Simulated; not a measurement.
## C4H6O, SMILES C=C=COC: vertical energies of changing the electron count, step by step

With the program's Python interface.

At the Python prompt:
```pycon
>>> import dft
>>> from rdkit import Chem
>>> from rdkit.Chem import AllChem
>>> def energy(molecule, charge=0, unpaired=0):
...     calc = molecule.calculation().basis(gaussian="cc-pVDZ").functional("r2scan0")
...     if charge:
...         calc = calc.charge(charge)
...     if unpaired:
...         calc = calc.spin("collinear", total=unpaired)
...     report = calc.run(threads=1).report
...     if report["published_state_doubts"]:
...         print("  doubts:", report["published_state_doubts"])
...     return report["free_energy_ev"]
...
>>> # a force-field geometry from the SMILES
>>> rd = Chem.AddHs(Chem.MolFromSmiles("C=C=COC"))
>>> AllChem.EmbedMolecule(rd, randomSeed=336)
0
>>> AllChem.UFFOptimizeMolecule(rd)
1
>>> system = dft.Crystal.molecule()
>>> for atom, xyz in zip(rd.GetAtoms(), rd.GetConformer().GetPositions()):
...     system = system.atom(atom.GetSymbol(), xyz.round(5).tolist())
...
>>> # delta-SCF style differences, no relaxation
>>> parent = energy(system, 0, 0)

>>> cation = energy(system, 1, 1)
>>> print(f"E(N)   = {parent:.5f} eV")
E(N)   = -6283.14898 eV
>>> print(f"E(N-1) = {cation:.5f} eV  (1 unpaired)")
E(N-1) = -6276.91746 eV  (1 unpaired)
>>> print(f"vertical ionisation energy {cation - parent:.3f} eV")
vertical ionisation energy 6.232 eV
```

At this unrelaxed geometry removing an electron costs 6.23 eV.

Reading the output:
- The settings weren't tested for convergence.
- The geometry is a force-field or estimated start, not a minimum of this method, and the basis set is short of its limit. All parts are taken at fixed geometry, without zero-point energy. At an unrelaxed start these energies can be a whole eV from those at the minimum, and a small affinity can change sign.
- The expectation value of S² is noticeably off S(S+1) in at least one run, so that state is spin-contaminated.
- Run time: 30 s on 1 thread of Arm Neoverse V1 (shared host), peak memory 0.41 GiB.

(Lines on the test bed's own set-up are left out of the output.)
